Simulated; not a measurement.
Rock-salt EuN

Method: BLYP (plane waves, PAW).

Numerical settings: plane-wave cutoff 520 eV, 12×12×12 k mesh, Fermi–Dirac smearing 0.01 eV, spin-polarised with parallel moments, scalar-relativistic PAW data made under PBE.

Cell (measured lattice):

```yaml
crystal:
  lattice:
    - [0.00000, 2.50850, 2.50850]
    - [2.50850, 0.00000, 2.50850]
    - [2.50850, 2.50850, 0.00000]
  atoms:
    - { symbol: Eu, position: [0.00000, 0.00000, 0.00000], spin: 7.0 }
    - { symbol: N, position: [0.50000, 0.50000, 0.50000] }
```

| Property | Value |
|---|---|
| band gap | zero (no gap) |
| magnetic moment (largest site, within a sphere) | 6.15 μB |

Note: the magnetic order was assumed, not searched for or taken from measurement; the 4f shell is treated without U or exact exchange, so its levels and filling can be wrong; cell and atoms aren't relaxed at this level (pressure 7.5 GPa).

Spins in the cell block are starting values.

Moments are spin moments.

Spin–orbit coupling is not included.

Computed values are for the static lattice.
